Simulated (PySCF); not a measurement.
# One shape, several levels: C3H6O (oxetane)

Aim: a comparison of 6 runs (HF/STO-3G, HF/3-21G, B2PLYP/6-31G*, M06-L/6-31G*, wB97M-V/6-31G*, wB97X/6-31G*) of C3H6O (oxetane). The job is set up through a Python script.

The calculation is run with PySCF 2.14.0.

1 further run of the same task is left out (set aside as unsound or not needed).

## Step 1: The system as given

C3H6O: 10 atoms, total charge 0, spin state singlet. SMILES: `C1COC1`. The coordinates come from a PBE0-D4/def2-TZVP relaxation.

Bond lengths: C1–C2 1.532 Å, C2–O3 1.434 Å, C1–C4 1.532 Å, O3–C4 1.434 Å, C1–H5 1.089 Å, C1–H6 1.089 Å, C2–H7 1.095 Å, C2–H8 1.095 Å, C4–H9 1.095 Å, C4–H10 1.095 Å. Some angles: C1–C2–O3 91.9°, C2–C1–C4 84.4°, C2–O3–C4 91.7°, C1–C4–O3 91.9°, C1–C2–H7 115.7°, C1–C2–H8 115.8°, O3–C2–H7 111.7°, O3–C2–H8 111.8°, C2–C1–H5 115.3°, C2–C1–H6 115.5°.

## Step 2: A single-point energy at HF/STO-3G (run 1)

Contents of job.py:

```python
from pyscf import gto, scf

molecule = gto.M(
    atom='''
C   -0.599130   0.517750  -0.075190
C   -0.419380  -0.997090   0.061270
O    1.008280  -0.871970   0.109830
C    0.930030   0.555770   0.001820
H   -1.025190   0.851830  -1.020120
H   -1.121860   1.003500   0.747450
H   -0.819130  -1.441330   0.978800
H   -0.745780  -1.595590  -0.795340
H    1.348230   1.052830   0.883310
H    1.443940   0.924300  -0.891830
''',
    verbose=3,
    max_memory=1860,
    spin=0,
    basis='sto-3g',
)

mf = scf.RHF(molecule)
mf.conv_tol = 1e-10
mf.kernel()
if not mf.converged:
    mf = mf.newton().run(mf.mo_coeff, mf.mo_occ)

energy = mf.e_tot
print(f'total energy: {energy:.8f} hartree')
```

Started as:

```sh
$ OMP_NUM_THREADS=1 python job.py
```

What it wrote:

```text
converged SCF energy = -189.531994620413
total energy: -189.53199462 hartree
```

It took 0.7 s on 1 thread of Arm Neoverse V1, shared host; peak memory 0.1 GiB.

## Step 3: The energy at HF/3-21G (run 2)

Contents of calc.py:

```python
from pyscf import gto

mol = gto.M(
    atom='''
C     -0.599130     0.517750    -0.075190
C     -0.419380    -0.997090     0.061270
O      1.008280    -0.871970     0.109830
C      0.930030     0.555770     0.001820
H     -1.025190     0.851830    -1.020120
H     -1.121860     1.003500     0.747450
H     -0.819130    -1.441330     0.978800
H     -0.745780    -1.595590    -0.795340
H      1.348230     1.052830     0.883310
H      1.443940     0.924300    -0.891830
''',
    verbose=3,
    max_memory=1860,
    spin=0,
    basis='3-21g',
)

calc0 = mol.RHF()
calc0.conv_tol = 1e-10
calc0.kernel()
if not calc0.converged:
    calc0 = calc0.newton().run(calc0.mo_coeff, calc0.mo_occ)

etot = calc0.e_tot
print('E(%s) = %.9f' % ('HF', etot))
```

Started as:

```sh
$ OMP_NUM_THREADS=1 python calc.py
```

What it wrote:

```text
converged SCF energy = -190.834932794677
E(HF) = -190.834932795
```

Wall time 0.93 s (1 thread of Arm Neoverse V1, shared host); peak memory 0.12 GiB.

Runs 3 to 5 aren't shown in full; the table further down has their settings and results.

## Step 4: The energy at wB97X/6-31G(d) (spherical functions) (run 6)

Contents of calc.py:

```python
from pyscf import gto, dft

system = gto.M(
    atom=[
    ('C', (-0.599130, 0.517750, -0.075190)),
    ('C', (-0.419380, -0.997090, 0.061270)),
    ('O', (1.008280, -0.871970, 0.109830)),
    ('C', (0.930030, 0.555770, 0.001820)),
    ('H', (-1.025190, 0.851830, -1.020120)),
    ('H', (-1.121860, 1.003500, 0.747450)),
    ('H', (-0.819130, -1.441330, 0.978800)),
    ('H', (-0.745780, -1.595590, -0.795340)),
    ('H', (1.348230, 1.052830, 0.883310)),
    ('H', (1.443940, 0.924300, -0.891830)),
],
    charge=0,
    verbose=3,
    basis='6-31g*',
    max_memory=1860,
)

ks = dft.RKS(system, xc='wb97x')
ks.conv_tol = 1e-10
ks.grids.level = 5
ks.kernel()
if not ks.converged:
    ks = ks.newton().run(ks.mo_coeff, ks.mo_occ)

e_final = ks.e_tot
print('Final energy', e_final)
```

Started as:

```sh
$ OMP_NUM_THREADS=1 python calc.py
```

What it wrote:

```text
converged SCF energy = -193.053020459237
Final energy -193.05302045923722
```

It took 20 s on 1 thread of Arm Neoverse V1, shared host; peak memory 0.35 GiB.

## Step 5: The series

```
run                                 level  frozen core orbitals  integration grid  energy (Eh)  dipole moment (D)  HOMO energy (eV)  LUMO energy (eV)  wall time
  1                             HF/STO-3G                     –                 –  -189.531995               1.63             -8.88             13.76      0.7 s
  2                              HF/3-21G                     –                 –  -190.834933               2.56            -10.81              7.05     0.93 s
  3   B2PLYP/6-31G* (spherical functions)                     4                 5  -192.880269               2.09             -8.42              4.10       14 s
  4    M06-L/6-31G* (spherical functions)                     –                 5  -193.070321               1.93             -5.58              2.02       28 s
  5  wB97M-V/6-31G* (spherical functions)                     –                 5  -193.012380               1.97             -9.24              4.82       86 s
  6    wB97X/6-31G* (spherical functions)                     –                 5  -193.053020               2.01             -9.30              5.05       20 s
```

## Step 6: Outcome

| quantity | value |
| --- | --- |
| run 6: total energy | -193.05302 Eh |
| run 6: dipole moment | 2.01 D |
| run 6: HOMO energy | -9.30 eV |
| run 6: LUMO energy | 5.05 eV |
| run 6: HOMO–LUMO gap | 14.35 eV |

In words: The dipole moment (its size) runs from 1.63 D (HF/STO-3G) to 2.56 D (HF/3-21G). The HOMO–LUMO gap runs from 7.60 eV (M06-L/6-31G*) to 22.65 eV (HF/STO-3G). The two ends differ in method and basis. Totals of different functionals can't be ranked against each other. In run 1 the basis is minimal, so the values are rough. All runs together took 2.5 min, the longest 86 s.
